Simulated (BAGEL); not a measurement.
**C2H2N (SMILES [CH2]C#N) at UHF/6-31G(d) (density fitting with qzvpp-jkfit, spherical functions)**

Aim: the vertical ionisation energy of C2H2N at UHF/6-31G* (density fitting with qzvpp-jkfit, spherical functions), from 2 runs. 

The calculation is run with BAGEL 1.2.2.

### 1 The system as given

C2H2N has 5 atoms, charge 0, and is taken as a doublet. SMILES: `[CH2]C#N`. The shape is that of a PBE0-D4/def2-TZVP optimisation.

Bond lengths: C1–C2 1.376 Å, C2–N3 1.165 Å, C1–H4 1.081 Å, C1–H5 1.081 Å. Angles: C1–C2–N3 180.0°, C2–C1–H4 120.0°, C2–C1–H5 120.0°, H4–C1–H5 119.9°.

### 2 The energy at UHF/6-31G(d) (density fitting with qzvpp-jkfit, spherical functions)

File input.json:

```json
{ "bagel" : [

{
  "title" : "molecule",
  "basis" : "6-31gs.json",
  "df_basis" : "qzvpp-jkfit",
  "angstrom" : true,
  "geometry" : [
    { "atom" : "C", "xyz" : [   -0.303900,    0.342000,   -0.317400 ] },
    { "atom" : "C", "xyz" : [    0.458100,   -0.524000,    0.433100 ] },
    { "atom" : "N", "xyz" : [    1.103000,   -1.256900,    1.068300 ] },
    { "atom" : "H", "xyz" : [   -1.157100,   -0.027100,   -0.869600 ] },
    { "atom" : "H", "xyz" : [   -0.050200,    1.392300,   -0.355600 ] }
  ]
},
{ "title" : "uhf", "charge" : 0, "nopen" : 1 },
{ "title" : "print", "file" : "orbitals.molden", "orbitals" : true }

]}
```

The basis set 6-31G* is read from a file made from the Basis Set Exchange's data (not shown).

The run is started by

```
$ BAGEL_NUM_THREADS=1 BAGEL input.json > input.out
```

Log:

```text
* using 1 threads per process

  ===============================================================
  ===============================================================

  *** Geometry ***

  { "atom" : "C", "xyz" : [     -0.574288,      0.646286,     -0.599799 ] },
  { "atom" : "C", "xyz" : [      0.865684,     -0.990216,      0.818440 ] },
  { "atom" : "N", "xyz" : [      2.084368,     -2.375197,      2.018794 ] },
  { "atom" : "H", "xyz" : [     -2.186602,     -0.051212,     -1.643306 ] },
  { "atom" : "H", "xyz" : [     -0.094864,      2.631066,     -0.671987 ] },

  Number of auxiliary basis functions:      263

  Since a DF basis is specified, we compute 2- and 3-index integrals:
    o Being stored without compression. Storage requirement is 0.004 GB

  Number of basis functions:       46
  Number of electrons      :       21

    * METHOD: MOLECULE                             0.05

  *** Open-shell HF ***

  === Nuclear Repulsion ===
    53.1046770533

      * DIIS with orbital gradients will be used.

  === UHF iteration (6-31gs.json) ===
      0       -131.11496732          0.06111216           0.01
      1       -131.18407343          0.05800631           0.01
      2       -131.20595299          0.05205139           0.01
      3       -131.29978630          0.00267670           0.01
      4       -131.30198128          0.00098185           0.01
      5       -131.30292295          0.00055475           0.01
      6       -131.30363265          0.00050243           0.01
      7       -131.30437787          0.00042911           0.01
      8       -131.30565883          0.00008931           0.01
      9       -131.30572610          0.00005139           0.01
     10       -131.30573211          0.00003403           0.01
     11       -131.30577192          0.00002311           0.01
     12       -131.30580884          0.00002345           0.01
     13       -131.30581954          0.00002265           0.01
     14       -131.30587995          0.00001746           0.01
     15       -131.30590470          0.00001021           0.01
     16       -131.30589637          0.00000524           0.01
     17       -131.30590585          0.00000669           0.01
     18       -131.30590611          0.00000271           0.01
     19       -131.30590614          0.00000143           0.01
     20       -131.30590614          0.00000072           0.01
     21       -131.30590615          0.00000022           0.01
     22       -131.30590615          0.00000009           0.01
     23       -131.30590615          0.00000006           0.01
     24       -131.30590615          0.00000003           0.01
     25       -131.30590615          0.00000003           0.01
     26       -131.30590615          0.00000002           0.01
     27       -131.30590615          0.00000001           0.01
    * SCF iteration converged.

    * S^2 (UHF) is 0.9378

    * Permanent dipole moment:
           (    0.773444,    -0.878990,     0.761784) a.u.

    * METHOD: UHF                                  0.40

    * METHOD: PRINT                                0.01

  ===============================================================
```

Run time: 0.58 s. Hardware: 1 thread of Arm Neoverse V1, shared host.

### 3 The singlet cation, same level

File hf.json:

```json
{ "bagel" : [

{
  "title" : "molecule",
  "basis" : "6-31gs.json",
  "df_basis" : "qzvpp-jkfit",
  "angstrom" : true,
  "geometry" : [
    { "atom" : "C", "xyz" : [      -0.303900,       0.342000,      -0.317400 ] },
    { "atom" : "C", "xyz" : [       0.458100,      -0.524000,       0.433100 ] },
    { "atom" : "N", "xyz" : [       1.103000,      -1.256900,       1.068300 ] },
    { "atom" : "H", "xyz" : [      -1.157100,      -0.027100,      -0.869600 ] },
    { "atom" : "H", "xyz" : [      -0.050200,       1.392300,      -0.355600 ] }
  ]
},

{ "title" : "hf", "charge" : 1 },

{ "title" : "print", "file" : "orbitals.molden", "orbitals" : true }

]}
```

The basis set 6-31G* is read from a file made from the Basis Set Exchange's data (not shown).

The run is started by

```
$ BAGEL_NUM_THREADS=1 BAGEL hf.json > hf.out
```

Log:

```text
* using 1 threads per process

  ===============================================================
  ===============================================================

  *** Geometry ***

  { "atom" : "C", "xyz" : [     -0.574288,      0.646286,     -0.599799 ] },
  { "atom" : "C", "xyz" : [      0.865684,     -0.990216,      0.818440 ] },
  { "atom" : "N", "xyz" : [      2.084368,     -2.375197,      2.018794 ] },
  { "atom" : "H", "xyz" : [     -2.186602,     -0.051212,     -1.643306 ] },
  { "atom" : "H", "xyz" : [     -0.094864,      2.631066,     -0.671987 ] },

  Number of auxiliary basis functions:      263

  Since a DF basis is specified, we compute 2- and 3-index integrals:
    o Being stored without compression. Storage requirement is 0.004 GB

  Number of basis functions:       46
  Number of electrons      :       21

    * METHOD: MOLECULE                             0.05

  *** RHF ***

  === Nuclear Repulsion ===
    53.1046770533

      * DIIS with orbital gradients will be used.

  === RHF iteration (6-31gs.json) ===
      0       -130.71406876          0.03925710           0.01
      1       -130.74265173          0.04069440           0.01
      2       -130.93695890          0.00358504           0.01
      3       -130.94078468          0.00102554           0.01
      4       -130.94126007          0.00051236           0.01
      5       -130.94144036          0.00023201           0.01
      6       -130.94148546          0.00007858           0.01
      7       -130.94149010          0.00001300           0.01
      8       -130.94149015          0.00000582           0.01
      9       -130.94149016          0.00000249           0.01
     10       -130.94149016          0.00000080           0.01
     11       -130.94149016          0.00000039           0.01
     12       -130.94149016          0.00000014           0.01
     13       -130.94149016          0.00000008           0.01
     14       -130.94149016          0.00000004           0.01
     15       -130.94149016          0.00000001           0.01
     16       -130.94149016          0.00000001           0.01
    * SCF iteration converged.

    * Permanent dipole moment:
           (    1.208923,    -1.373862,     1.190688) a.u.

    * METHOD: HF                                   0.14

    * METHOD: PRINT                                0.01

  ===============================================================
```

It took 0.34 s on 1 thread of Arm Neoverse V1, shared host.

### 4 Summary of results

At UHF/6-31G* (density fitting with qzvpp-jkfit, spherical functions):

| quantity | value |
| --- | --- |
| doublet C2H2N: total energy | -131.30591 Eh |
| doublet C2H2N: dipole moment | 3.55 D |
| doublet C2H2N: ⟨S²⟩ | 0.938 |
| singlet cation: total energy | -130.94149 Eh |
| singlet cation: HOMO energy | -20.78 eV |
| singlet cation: LUMO energy | -8.42 eV |
| singlet cation: HOMO–LUMO gap | 12.36 eV |
| vertical ionisation energy (to the singlet cation) | 9.916 eV |

What this shows: Removing an electron at fixed nuclei costs 9.92 eV (957 kJ/mol). Only the singlet of the ionised species was computed; a triplet could lie lower. ⟨S²⟩ (doublet C2H2N) is 0.94 where a pure doublet has 0.75: the reference is spin-contaminated.
